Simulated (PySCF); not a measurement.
All of these have the formula C4H6O. The calculation used TDDFT PBE0/def2-SVPD, vertical, gas phase, core orbitals frozen in the response (PySCF 2.14.0, density-fitted response routines). Geometries: PBE0-D3(BJ)/def2-SVP; one conformer of each isolated species. Triplets are in the Tamm–Dancoff approximation. 'Strongest' means the level of largest summed f among the lowest 10 singlets; it needn't be the same kind of state in each.

Question: Rank by computed lowest triplet energy, highest first.
A. `C=CCC=O`
B. `COC1C=C1`
C. `C#CCCO`
D. `C1=CCOC1`

Answer: C (5.29 eV), B (4.47 eV), D (4.20 eV), A (3.73 eV).

```tsv
SMILES	T1 (eV)	HOMO (eV)	f (strongest)	gap (eV)	α (au)	first f ≥ 0.01 (nm)	S1 mainly
C#CCCO	5.29	-7.77	0.03	8.25	52.8	168	H→L+1 (51%)
COC1C=C1	4.47	-7.29	0.05	7.15	50.7	189	H→L (95%)
C1=CCOC1	4.20	-6.77	0.19	6.99	50.0	208	H→L (91%)
C=CCC=O	3.73	-7.48	0.37	6.65	53.1	211	H→L (76%)
```

H and L stand for HOMO and LUMO.

Cost: 4 timed runs behind this (TDDFT PBE0/def2-SVPD; inputs of 11 atoms) needed 17 to 65 s of wall time each, on one thread of Arm Neoverse V2 or Intel Xeon Platinum 8375C (where recorded). Some hosts were shared with other jobs, which can slow a run.
